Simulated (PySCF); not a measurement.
Record of a relaxation.

C4H9O (charge -1).
Bonds: C1–C2, C2–C3, C2–C4, C2–O5. Hydrogens: H6, H7, H8 on C1; H9, H10, H11 on C3; H12, H13, H14 on C4.

Method: PBE0-D3(BJ)/def2-SVP geometry optimisation, gas phase (PySCF 2.14.0); density fitting, grid level 1; the optimiser is geomeTRIC in internal coordinates, started from a GFN2-xTB structure with every atom displaced at random (about 0.03 Å). The frame can shift and turn from step to step; on so coarse a grid that alone can change the energy by a few meV, and forces under 0.02 eV/Å are noise.

Step 0: E = -6328.4453 eV, largest atomic force 6.525 eV/Å
```
atom  x, y, z in Å  |  force x, y, z in eV/Å
C1      1.324   -0.074   -0.715   -3.900   5.191  -0.649
C2      0.209   -0.154    0.456    1.113  -0.577  -0.869
C3     -0.916   -1.183   -0.084    2.776  -0.518   3.843
C4     -0.431    1.258    0.513   -5.783  -1.428  -0.861
O5      0.767   -0.507    1.563    0.026  -0.314   1.109
H6      0.764    0.280   -1.678    1.104  -0.709   0.841
H7      2.021    0.766   -0.475   -0.162  -0.466   0.099
H8      1.841   -0.924   -0.868    1.944  -3.656  -0.471
H9     -1.344   -0.825   -0.920   -2.028   1.099  -3.603
H10    -1.621   -1.323    0.742   -0.297   0.087   0.094
H11    -0.400   -2.145   -0.211   -0.039  -0.066  -0.258
H12     0.187    2.025    0.865    1.502   1.478   0.547
H13    -1.041    1.564   -0.471    1.504  -0.220   1.483
H14    -1.380    1.197    1.282    2.239   0.097  -1.304
```

Step 1: E = -6329.4294 eV, largest atomic force 0.973 eV/Å
```
atom  x, y, z in Å  |  force x, y, z in eV/Å
C1      1.266   -0.032   -0.734   -0.457   0.543   0.122
C2      0.212   -0.146    0.456    0.218  -0.108  -0.615
C3     -0.880   -1.167   -0.073    0.504   0.221   0.635
C4     -0.492    1.241    0.517   -0.966   0.107   0.039
O5      0.750   -0.495    1.591    0.031  -0.110   0.040
H6      0.819    0.260   -1.712    0.044  -0.204   0.058
H7      1.970    0.776   -0.471    0.204  -0.140   0.084
H8      1.814   -0.978   -0.837    0.096  -0.107   0.028
H9     -1.391   -0.842   -0.991   -0.170  -0.111  -0.192
H10    -1.594   -1.306    0.756   -0.159  -0.003  -0.077
H11    -0.364   -2.129   -0.215   -0.079  -0.102  -0.150
H12     0.196    2.025    0.867    0.156   0.005  -0.046
H13    -1.011    1.567   -0.413    0.349   0.058  -0.096
H14    -1.315    1.180    1.257    0.229  -0.049   0.170
```

Step 2: E = -6329.4834 eV, largest atomic force 0.319 eV/Å
```
atom  x, y, z in Å  |  force x, y, z in eV/Å
C1      1.259   -0.011   -0.734   -0.053   0.081   0.170
C2      0.207   -0.137    0.436   -0.019  -0.079  -0.308
C3     -0.874   -1.169   -0.067    0.130   0.083   0.157
C4     -0.517    1.249    0.518   -0.093   0.056   0.019
O5      0.751   -0.494    1.569    0.083  -0.029   0.127
H6      0.837    0.258   -1.721   -0.039  -0.040  -0.106
H7      1.987    0.772   -0.454    0.061  -0.072   0.033
H8      1.803   -0.969   -0.815   -0.020   0.061   0.009
H9     -1.411   -0.882   -0.992   -0.028  -0.055  -0.021
H10    -1.597   -1.311    0.755   -0.033   0.025  -0.045
H11    -0.370   -2.139   -0.218   -0.020  -0.019  -0.041
H12     0.207    2.011    0.856   -0.003  -0.044  -0.016
H13    -0.997    1.593   -0.419    0.043   0.053  -0.109
H14    -1.305    1.183    1.285   -0.008  -0.021   0.130
```

Step 3: E = -6329.4899 eV, largest atomic force 0.134 eV/Å
```
atom  x, y, z in Å  |  force x, y, z in eV/Å
C1      1.255   -0.004   -0.733    0.022  -0.017   0.009
C2      0.205   -0.134    0.427   -0.075  -0.007  -0.111
C3     -0.870   -1.169   -0.065   -0.005  -0.006   0.002
C4     -0.527    1.252    0.517    0.006   0.013   0.017
O5      0.754   -0.489    1.562    0.038   0.002   0.052
H6      0.843    0.257   -1.730    0.010  -0.010   0.015
H7      1.995    0.763   -0.444    0.008  -0.011   0.002
H8      1.795   -0.966   -0.806   -0.024   0.040  -0.012
H9     -1.413   -0.902   -0.997    0.026  -0.004   0.023
H10    -1.601   -1.303    0.751   -0.008   0.008  -0.009
H11    -0.371   -2.143   -0.214   -0.001   0.001   0.010
H12     0.211    2.003    0.853   -0.025  -0.015   0.004
H13    -0.997    1.608   -0.424   -0.003  -0.004   0.031
H14    -1.302    1.182    1.302    0.030   0.009  -0.033
```

Step 4: E = -6329.4906 eV, largest atomic force 0.054 eV/Å
```
atom  x, y, z in Å  |  force x, y, z in eV/Å
C1      1.256   -0.004   -0.734    0.009  -0.013   0.004
C2      0.204   -0.134    0.424   -0.033   0.012  -0.041
C3     -0.870   -1.170   -0.065   -0.004  -0.006  -0.008
C4     -0.528    1.253    0.516    0.040  -0.007  -0.002
O5      0.753   -0.485    1.561    0.019  -0.001   0.027
H6      0.847    0.257   -1.731    0.002   0.005  -0.001
H7      1.999    0.759   -0.442   -0.004  -0.003   0.004
H8      1.793   -0.966   -0.807   -0.009   0.006  -0.007
H9     -1.409   -0.908   -0.999    0.016   0.001   0.007
H10    -1.605   -1.298    0.749   -0.004   0.006  -0.003
H11    -0.372   -2.145   -0.206    0.002   0.003   0.014
H12     0.209    2.002    0.854   -0.004  -0.005   0.001
H13    -1.000    1.612   -0.422   -0.014   0.002  -0.001
H14    -1.299    1.182    1.302   -0.016  -0.001   0.006
```

Step 5: E = -6329.4911 eV, largest atomic force 0.027 eV/Å
```
atom  x, y, z in Å  |  force x, y, z in eV/Å
C1      1.256   -0.006   -0.734   -0.004   0.002  -0.004
C2      0.203   -0.133    0.422    0.007   0.015   0.021
C3     -0.870   -1.170   -0.064   -0.002  -0.005  -0.005
C4     -0.528    1.253    0.514    0.005  -0.013   0.006
O5      0.753   -0.482    1.561    0.001  -0.002  -0.005
H6      0.850    0.260   -1.732   -0.002   0.013  -0.004
H7      2.002    0.753   -0.439   -0.004   0.002   0.003
H8      1.789   -0.969   -0.811    0.004  -0.019  -0.002
H9     -1.400   -0.913   -1.004    0.002   0.000  -0.010
H10    -1.611   -1.288    0.745   -0.004   0.003  -0.001
H11    -0.373   -2.147   -0.193    0.001   0.001   0.011
H12     0.209    2.002    0.853    0.009   0.006  -0.002
H13    -1.003    1.615   -0.421   -0.005   0.000  -0.009
H14    -1.298    1.182    1.302   -0.007  -0.002   0.001
```

Step 6: E = -6329.4914 eV, largest atomic force 0.060 eV/Å
```
atom  x, y, z in Å  |  force x, y, z in eV/Å
C1      1.256   -0.007   -0.734   -0.010   0.008  -0.013
C2      0.202   -0.132    0.421    0.031   0.007   0.051
C3     -0.870   -1.170   -0.062    0.000  -0.001   0.000
C4     -0.528    1.254    0.512   -0.013  -0.007  -0.003
O5      0.753   -0.479    1.561   -0.013   0.000  -0.027
H6      0.852    0.265   -1.731   -0.001   0.010   0.002
H7      2.005    0.747   -0.435   -0.001   0.002   0.002
H8      1.784   -0.972   -0.816    0.009  -0.020   0.000
H9     -1.391   -0.920   -1.009   -0.006  -0.002  -0.015
H10    -1.619   -1.279    0.741   -0.004   0.001   0.000
H11    -0.373   -2.150   -0.177    0.001  -0.001   0.007
H12     0.210    2.002    0.850    0.009   0.009  -0.004
H13    -1.005    1.615   -0.422    0.004  -0.002  -0.005
H14    -1.297    1.183    1.300   -0.005  -0.001   0.006
```

Step 7: E = -6329.4916 eV, largest atomic force 0.067 eV/Å
```
atom  x, y, z in Å  |  force x, y, z in eV/Å
C1      1.256   -0.009   -0.734   -0.009   0.008  -0.011
C2      0.202   -0.131    0.421    0.036  -0.006   0.056
C3     -0.870   -1.170   -0.060    0.001   0.002   0.002
C4     -0.527    1.255    0.510   -0.021   0.000  -0.003
O5      0.752   -0.476    1.563   -0.018   0.003  -0.033
H6      0.854    0.272   -1.729   -0.001   0.003   0.002
H7      2.010    0.738   -0.430    0.003   0.000   0.001
H8      1.778   -0.977   -0.821    0.005  -0.010   0.001
H9     -1.379   -0.930   -1.016   -0.007  -0.003  -0.011
H10    -1.629   -1.267    0.735   -0.002   0.000   0.000
H11    -0.375   -2.152   -0.157    0.000  -0.002   0.001
H12     0.211    2.004    0.844    0.004   0.007  -0.004
H13    -1.006    1.613   -0.425    0.006  -0.002  -0.004
H14    -1.296    1.186    1.299    0.005   0.000   0.002
```

Step 8: E = -6329.4917 eV, largest atomic force 0.040 eV/Å
```
atom  x, y, z in Å  |  force x, y, z in eV/Å
C1      1.256   -0.011   -0.733   -0.002   0.004  -0.005
C2      0.202   -0.131    0.423    0.022  -0.011   0.031
C3     -0.870   -1.170   -0.059   -0.001   0.002   0.000
C4     -0.527    1.256    0.508   -0.013   0.005  -0.007
O5      0.751   -0.475    1.564   -0.013   0.004  -0.020
H6      0.854    0.277   -1.727    0.000  -0.002   0.002
H7      2.013    0.732   -0.426    0.003  -0.002   0.000
H8      1.774   -0.981   -0.824    0.001   0.001   0.001
H9     -1.372   -0.937   -1.021   -0.003  -0.002  -0.002
H10    -1.636   -1.259    0.731   -0.001   0.000   0.000
H11    -0.377   -2.154   -0.143    0.000  -0.001  -0.002
H12     0.212    2.007    0.837    0.000   0.003  -0.003
H13    -1.006    1.610   -0.429    0.004  -0.002   0.001
H14    -1.295    1.190    1.297    0.003   0.001   0.003
```

Step 9: E = -6329.4917 eV, largest atomic force under 0.02 eV/Å
```
atom  x, y, z in Å  |  force x, y, z in eV/Å
C1      1.257   -0.012   -0.732    0.001   0.001   0.002
C2      0.202   -0.131    0.424    0.004  -0.007   0.006
C3     -0.871   -1.170   -0.058   -0.001   0.001  -0.002
C4     -0.527    1.257    0.506   -0.003   0.004  -0.002
O5      0.750   -0.474    1.566   -0.004   0.002  -0.004
H6      0.855    0.277   -1.726    0.000  -0.003   0.000
H7      2.015    0.729   -0.425    0.001  -0.002   0.000
H8      1.773   -0.984   -0.824   -0.001   0.003   0.000
H9     -1.370   -0.939   -1.022    0.001   0.000   0.003
H10    -1.639   -1.256    0.730    0.000   0.000   0.000
H11    -0.378   -2.154   -0.138    0.000  -0.001  -0.001
H12     0.212    2.009    0.832   -0.001   0.000  -0.002
H13    -1.006    1.608   -0.432   -0.001   0.000   0.000
H14    -1.294    1.193    1.296    0.003   0.001   0.000
```

Problem. Summarise the path.

Solution. The energy falls by 1.0464 eV from step 0 to step 9; nine tenths of that is first reached at step 1. It falls at every step. The largest force goes from 6.525 to under 0.02 eV/Å. Among the bonds C4–H14 changes most, from 1.223 to 1.104 Å; the atoms move by 0.081 Å rms after alignment.

Problem. Follow the three bonds and two angles with the largest change from start to end.

Solution. 
```tsv
step	E above end (eV)	largest force (eV/Å)	C4–H14 (Å)	C3–H9 (Å)	C1–H8 (Å)	H13–C4–H14 (°)	C2–C1–H6 (°)
0	1.0464	6.525	1.223	1.006	1.006	97.7	106.3
1	0.0623	0.973	1.109	1.100	1.098	103.2	114.1
2	0.0083	0.319	1.102	1.108	1.105	107.3	115.2
3	0.0018	0.134	1.105	1.111	1.105	109.0	115.8
4	0.0011	0.054	1.103	1.110	1.104	109.0	115.8
5	0.0006	0.027	1.104	1.110	1.103	108.9	115.9
6	0.0004	0.060	1.104	1.109	1.103	108.8	115.9
7	0.0001	0.067	1.104	1.109	1.103	108.8	115.9
8	0.0000	0.040	1.104	1.110	1.104	108.8	115.8
9	0.0000	under 0.02	1.104	1.110	1.104	108.8	115.8
```

What follows is the cost of the whole optimisation. Time: 25 s wall; peak memory 0.48 GiB. Hardware: an AMD EPYC 9R45 with one thread, no GPU (shared host).
